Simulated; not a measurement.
Worked example: the interaction energy

The pair of C2H6 (SMILES CC, atoms 1–8) and N2 (SMILES N#N, atoms 9–10), both closed shells, in one local arrangement (a lower one may exist), relaxed at PBE0-D4/def2-TZVP:

| atom | x (Å) | y (Å) | z (Å) |
| --- | --- | --- | --- |
| C1 | -0.3709 | -0.7263 | -0.5258 |
| C2 | 0.2079 | 0.6102 | -0.9554 |
| H3 | 0.3500 | -1.3060 | 0.0558 |
| H4 | -1.2622 | -0.5949 | 0.0926 |
| H5 | -0.6574 | -1.3319 | -1.3889 |
| H6 | -0.5126 | 1.1867 | -1.5404 |
| H7 | 1.1006 | 0.4784 | -1.5714 |
| H8 | 0.4909 | 1.2197 | -0.0938 |
| N9 | 0.6823 | -0.1777 | 3.0152 |
| N10 | -0.0285 | 0.6415 | 2.9119 |

Both fragments are computed in the basis of the whole pair.

Computed with an electronic-structure code (basis: def2-TZVPPD and def2-QZVPPD); correlated methods freeze the cores.

Energies in eV:

| quantity | pair | first fragment | second fragment |
| --- | --- | --- | --- |
| Hartree–Fock, triple zeta (X = 3) | -5122.57302 | -2156.82609 | -2965.76692 |
| Hartree–Fock, quadruple zeta (X = 4) | -5122.79599 | -2156.93475 | -2965.88121 |
| MP2 correlation, X = 3 | -20.23830 | -10.07666 | -10.11384 |
| MP2 correlation, X = 4 | -21.49400 | -10.66422 | -10.77993 |
| CCSD(T) correlation, X = 3 | -21.92573 | -11.29601 | -10.58626 |

**Question.** Work out the interaction energy at the basis limit: extrapolate Hartree–Fock as E(X) = E∞ + A exp(−7.88 √X) and the MP2 correlation as E(X) = E∞ + B X^−2.97 (the exponents that Neese and Valeev fitted for def2-TZVPP and QZVPP, reused here for the diffuse sets), then add CCSD(T) − MP2 in triple zeta.

**Answer.** Each step is linear, so take the differences first (pair − first fragment − second fragment): Hartree–Fock 0.01999 (X = 3) and 0.01997 (X = 4); MP2 correlation -0.04780 and -0.04985; CCSD(T) correlation -0.04346.
Two points give E∞ = E(4) + w [E(4) − E(3)], with w = 1/(exp(7.88 (2 − √3)) − 1) = 0.1377 for Hartree–Fock and w = 1/((4/3)^2.97 − 1) = 0.7407 for the correlation.
Hartree–Fock: 0.01997 + 0.1377 × (-0.00002) = 0.0200 eV.
MP2 correlation: -0.04985 + 0.7407 × (-0.00205) = -0.0514 eV.
CCSD(T) − MP2: -0.04346 − (-0.04780) = 0.0043 eV.
Sum: 0.0200 + (-0.0514) + 0.0043 = -0.0271 eV, or -0.62 kcal/mol. Plain CCSD(T) in triple zeta gives -0.0235 eV, so the larger basis shifts the result by -0.0036 eV.

No T1 diagnostic of these runs exceeds 0.014.

For scale, one of the runs: CCSD(T)/def2-TZVPPD, 250 basis functions, launched by `dft run in.yaml --threads 4 --pin off --events-out ev --progress --plain --max-ram 9574MiB`. Time: 48 s of wall clock on 4 CPU threads of an Intel Xeon Platinum 8488C; the host was shared. Peak host memory: 5.6 GiB.
